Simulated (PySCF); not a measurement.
# M06-2X/6-31G(d) (spherical functions) run of Si2NH7 (SMILES [SiH3]N[SiH3])

Aim: the energy change on altering one bond length of Si2NH7 at M06-2X/6-31G* (spherical functions), from 2 runs. Input form: a Python script.

The results are computed with PySCF 2.14.0.

1 further run of the same task is left out (set aside as unsound or not needed).

## 1. The structure to begin with

The species is Si2NH7 (10 atoms), meant as a singlet with charge 0. SMILES: `[SiH3]N[SiH3]`. The coordinates come from a PBE0-D4/def2-TZVP relaxation.

Bond lengths: Si1–N2 1.726 Å, N2–Si3 1.726 Å, Si1–H4 1.484 Å, Si1–H5 1.490 Å, Si1–H6 1.488 Å, N2–H7 1.011 Å, Si3–H8 1.484 Å, Si3–H9 1.488 Å, Si3–H10 1.490 Å. Some angles: Si1–N2–Si3 128.9°, Si1–N2–H7 115.5°, Si3–N2–H7 115.5°, N2–Si1–H4 107.4°, N2–Si1–H5 112.6°, N2–Si1–H6 110.9°, N2–Si3–H8 107.4°, N2–Si3–H9 110.9°, N2–Si3–H10 112.6°, H4–Si1–H5 109.0°.

## 2. A single-point energy at M06-2X/6-31G(d) (spherical functions)

File input.py:

```python
from pyscf import gto, dft

system = gto.Mole()
system.atom = '''
Si  -1.042800   0.758390  -0.879990
N    0.119990   0.500410   0.368670
Si   0.995830  -0.935260   0.755390
H   -1.373610  -0.567260  -1.458240
H   -0.532280   1.645360  -1.962590
H   -2.274280   1.393560  -0.336440
H    0.361990   1.317290   0.912940
H    0.403090  -2.042290  -0.034740
H    0.897240  -1.243020   2.208320
H    2.444830  -0.827180   0.426680
'''
system.basis = '6-31g*'
system.max_memory = 1860
system.verbose = 3
system.spin = 0
system.build()

mf = dft.RKS(system, xc='m06-2x')
mf.conv_tol = 1e-10
mf.grids.level = 5
mf.kernel()
if not mf.converged:
    mf = mf.newton().run(mf.mo_coeff, mf.mo_occ)

etot = mf.e_tot
print('Final energy', etot)
```

Run with:

```sh
$ OMP_NUM_THREADS=1 python input.py
```

The log of the run:

```text
converged SCF energy = -637.844636180971
Final energy -637.8446361809713
```

Run time: 37 s. Hardware: 1 thread of Intel Xeon at 2.50GHz (Skylake/Cascade Lake), shared host; peak memory 0.35 GiB.

## 3. The distorted shape at the same level

File job.py:

```python
from pyscf import gto, dft

mol = gto.M(
    atom='''
Si    -1.747031     2.131063    -4.957783
N      0.450324     1.643552    -2.598158
Si     2.105421    -1.069472    -1.867363
H     -2.372171    -0.374052    -6.050518
H     -0.782288     3.807193    -7.003601
H     -4.074191     3.331360    -3.930623
H      0.907637     3.187231    -1.569637
H      0.985305    -3.161455    -3.360492
H      1.695538    -2.348967     4.173120
H      4.843635    -0.865230    -2.488535
''',
    unit='bohr',
    charge=0,
    verbose=3,
    spin=0,
    max_memory=1860,
    basis='6-31g*',
)

myscf = dft.RKS(mol, xc='m06-2x')
myscf.conv_tol = 1e-10
myscf.grids.level = 5
myscf.kernel()
if not myscf.converged:
    myscf = myscf.newton().run(myscf.mo_coeff, myscf.mo_occ)

energy = myscf.e_tot
print('Final energy', energy)
```

Run with:

```sh
$ OMP_NUM_THREADS=1 python job.py
```

The log of the run:

```text
converged SCF energy = -637.672099605066
Final energy -637.6720996050659
```

Run time: 47 s. Hardware: 1 thread of Intel Xeon at 2.50GHz (Skylake/Cascade Lake), shared host; peak memory 0.35 GiB.

## 4. What came out

At M06-2X/6-31G* (spherical functions):

| quantity | value |
| --- | --- |
| first shape: total energy | -637.84464 Eh |
| first shape: dipole moment | 0.91 D |
| first shape: HOMO energy | -8.56 eV |
| first shape: LUMO energy | 1.19 eV |
| first shape: HOMO–LUMO gap | 9.75 eV |
| distorted shape: total energy | -637.67210 Eh |
| distorted shape: dipole moment | 3.17 D |
| distorted shape: HOMO energy | -6.57 eV |
| distorted shape: LUMO energy | -2.36 eV |
| distorted shape: HOMO–LUMO gap | 4.21 eV |
| energy change with the Si3–H9 bond stretched from 1.488 to 3.275 Å | 4.695 eV |

**Reading.** With the Si3–H9 bond stretched from 1.488 to 3.275 Å the energy rises by 4.69 eV (453 kJ/mol). The first shape isn't relaxed at this level, so the change isn't measured from a minimum. A restricted reference can't describe the breaking bond well at this length. Mulliken charges (distorted shape) run from -0.87 on N2 to +0.54 on Si1.
